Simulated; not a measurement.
Input file for the program: R-CCSD(T)/aug-cc-pVTZ on CH4O (SMILES CO) with ghost functions, monomers drawn apart or pushed together.

Input:
```yaml
crystal:
  periodic: [false, false, false]
  atoms:
    - {symbol: C, position_ang: [0.68555280, 0.34947682, -0.35468244]}
    - {symbol: O, position_ang: [-0.66137539, 0.20278017, 0.07652935]}
    - {symbol: H, position_ang: [1.37289390, -0.28147864, 0.21926857]}
    - {symbol: H, position_ang: [0.95632513, 1.39133564, -0.19042839]}
    - {symbol: H, position_ang: [0.80217985, 0.12518401, -1.42035025]}
    - {symbol: H, position_ang: [-0.93646698, -0.70741956, -0.07222238]}
basis:
  gaussian:
    orbitals: aug-cc-pVTZ
    ghost_atoms:
      - {symbol: H, position_ang: [-0.20868044, -0.15958355, 2.29572883]}
      - {symbol: H, position_ang: [0.06082153, -0.39903804, 2.94899928]}
magnetization: {spin_polarized: false}
correlation: {method: ccsd_t, electrons: outside_noble_gas}
scf: {lower_state_search: off}
```

The head of its log:

```
WARN dft: RAYON_NUM_THREADS=1 ignored (pool sized by the plan → 1); use --threads N
Functional definition: HF
these checks for a lower state are left out or cut short: stability, starts, cluster_reference, orbital_swaps, neighbouring_geometries, increment
integrals: 1.25 GiB planned
1278 factors; integrals over basis functions are off by at most 1.1e-3 eV
mean field: 0.61 GiB planned
mean field evaluation 1: about -3129.8781 eV, gradient 3.1e1 eV
mean field evaluation 2: about -3129.8781 eV, gradient 3.1e1 eV
mean field evaluation 4: about -3131.7915 eV, gradient 2.7e0 eV
mean field evaluation 8: about -3131.8132 eV, gradient 1.2e-4 eV
mean field -3131.81317530 eV, -115.0920113731 hartree, gradient 2.6e-6 eV, S^2 0.000000; 0 other end points of the search recorded, 0 dependent functions left out
2 core orbitals not correlated
reference -3131.81317530 eV, -115.0920113731 hartree; 7, 7 occupied and 221, 221 virtual orbitals, 1278 factors
```

### Question
Predict the final total energy.

### Answer
-115.5627 hartree (reference determinant -115.0920, T1 diagnostic 0.010).
